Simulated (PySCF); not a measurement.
Settings: PySCF, density fitting, no solvent, no relativity; the PBE0-D3(BJ)/def2-TZVP geometry of a molecule is the same in every run. Shieldings use GIAOs. Starting from wB97X-D/pcSseg-2, one thing was changed at a time: the functional to PBE0, the functional to KT3, the functional to B97-2.

Changes against wB97X-D/pcSseg-2 in 4 molecules:

```json
{"molecule": "O=S=Nc1ccccc1", "changed to": "PBE0", "mean 1H shielding (ppm)": "-0.09", "HOMO energy (eV)": "+1.64", "mean 13C shielding (ppm)": "+1.0", "mean 15N shielding (ppm)": "+7.6"}
{"molecule": "O=S=Nc1ccccc1", "changed to": "KT3", "mean 1H shielding (ppm)": "+0.32", "HOMO energy (eV)": "+2.56", "mean 13C shielding (ppm)": "+9.4", "mean 15N shielding (ppm)": "+30.6"}
{"molecule": "O=S=Nc1ccccc1", "changed to": "B97-2", "mean 1H shielding (ppm)": "+0.09", "HOMO energy (eV)": "+1.88", "mean 13C shielding (ppm)": "+3.2", "mean 15N shielding (ppm)": "+12.0"}
{"molecule": "C[Si](F)(F)N=C=O", "changed to": "PBE0", "mean 1H shielding (ppm)": "-0.11", "HOMO energy (eV)": "+1.85", "mean 13C shielding (ppm)": "+0.8", "mean 15N shielding (ppm)": "-1.6"}
{"molecule": "C[Si](F)(F)N=C=O", "changed to": "KT3", "mean 1H shielding (ppm)": "+0.01", "HOMO energy (eV)": "+3.19", "mean 13C shielding (ppm)": "+3.5", "mean 15N shielding (ppm)": "-0.7"}
{"molecule": "C[Si](F)(F)N=C=O", "changed to": "B97-2", "mean 1H shielding (ppm)": "+0.01", "HOMO energy (eV)": "+2.12", "mean 13C shielding (ppm)": "+1.3", "mean 15N shielding (ppm)": "-0.1"}
{"molecule": "c1c[nH]cn1", "changed to": "PBE0", "mean 1H shielding (ppm)": "-0.13", "HOMO energy (eV)": "+1.81", "mean 13C shielding (ppm)": "+1.8", "mean 15N shielding (ppm)": "+1.6"}
{"molecule": "c1c[nH]cn1", "changed to": "KT3", "mean 1H shielding (ppm)": "+0.05", "HOMO energy (eV)": "+2.88", "mean 13C shielding (ppm)": "+10.4", "mean 15N shielding (ppm)": "+15.3"}
{"molecule": "c1c[nH]cn1", "changed to": "B97-2", "mean 1H shielding (ppm)": "+0.03", "HOMO energy (eV)": "+2.07", "mean 13C shielding (ppm)": "+3.7", "mean 15N shielding (ppm)": "+5.2"}
{"molecule": "c1cn[nH]c1", "changed to": "PBE0", "mean 1H shielding (ppm)": "-0.11", "HOMO energy (eV)": "+1.82", "mean 13C shielding (ppm)": "+1.9", "mean 15N shielding (ppm)": "+2.1"}
{"molecule": "c1cn[nH]c1", "changed to": "KT3", "mean 1H shielding (ppm)": "+0.14", "HOMO energy (eV)": "+2.94", "mean 13C shielding (ppm)": "+10.9", "mean 15N shielding (ppm)": "+17.3"}
{"molecule": "c1cn[nH]c1", "changed to": "B97-2", "mean 1H shielding (ppm)": "+0.05", "HOMO energy (eV)": "+2.08", "mean 13C shielding (ppm)": "+3.8", "mean 15N shielding (ppm)": "+6.3"}
```

For `N#C/C=C\N` the wB97X-D/pcSseg-2 run gave mean 1H shielding 26.70 ppm, HOMO energy -8.47 eV, mean 13C shielding 67.6 ppm, mean 15N shielding 59.9 ppm. The changed runs lost their labels:

```json
{"run": "A", "mean 1H shielding (ppm)": "26.57", "HOMO energy (eV)": "-6.70", "mean 13C shielding (ppm)": "68.8", "mean 15N shielding (ppm)": "58.1"}
{"run": "B", "mean 1H shielding (ppm)": "26.77", "HOMO energy (eV)": "-5.63", "mean 13C shielding (ppm)": "76.2", "mean 15N shielding (ppm)": "67.5"}
{"run": "C", "mean 1H shielding (ppm)": "26.72", "HOMO energy (eV)": "-6.46", "mean 13C shielding (ppm)": "70.4", "mean 15N shielding (ppm)": "61.6"}
```

Which run belongs to which change?

A: PBE0; B: KT3; C: B97-2.

| run | change of mean 1H shielding (ppm), here / mean of the others | change of HOMO energy (eV), here / mean of the others | change of mean 13C shielding (ppm), here / mean of the others | change of mean 15N shielding (ppm), here / mean of the others | next best match |
| --- | --- | --- | --- | --- | --- |
| A | -0.13 / -0.11 | +1.77 / +1.78 | +1.2 / +1.4 | -1.8 / +2.4 | B97-2 |
| B | +0.07 / +0.13 | +2.84 / +2.89 | +8.6 / +8.5 | +7.6 / +15.6 | B97-2 |
| C | +0.02 / +0.04 | +2.01 / +2.04 | +2.8 / +3.0 | +1.7 / +5.9 | PBE0 |

Each run is given to the change whose mean effect on the other molecules lies nearest, every quantity measured in units of its scatter between molecules.

Would one quantity have been enough? Give each run to the change with the nearest mean effect on that quantity alone.

HOMO energy: 3 of 3 runs rightly; mean 13C shielding: 3 of 3 runs rightly; mean 1H shielding: 2 of 3 runs rightly; mean 15N shielding: 1 of 3 runs rightly.

Only sets that this rule tells apart clearly are shown.

Wall time of the runs with 9 to 14 atoms in the input: B97-2/pcSseg-2 NMR shielding (5 runs), 17 to 64 s each; PBE0/pcSseg-2 NMR shielding (5 runs), 22 to 63 s each; wB97X-D/pcSseg-2 NMR shielding (5 runs), 23 to 80 s each; KT3/pcSseg-2 NMR shielding (5 runs), 27 to 63 s each. They ran on 1 to 2 threads of various Arm Neoverse and Intel Xeon processors. The times give a sense of scale, and aren't a controlled comparison. The hosts were shared with other jobs, which can slow a run.
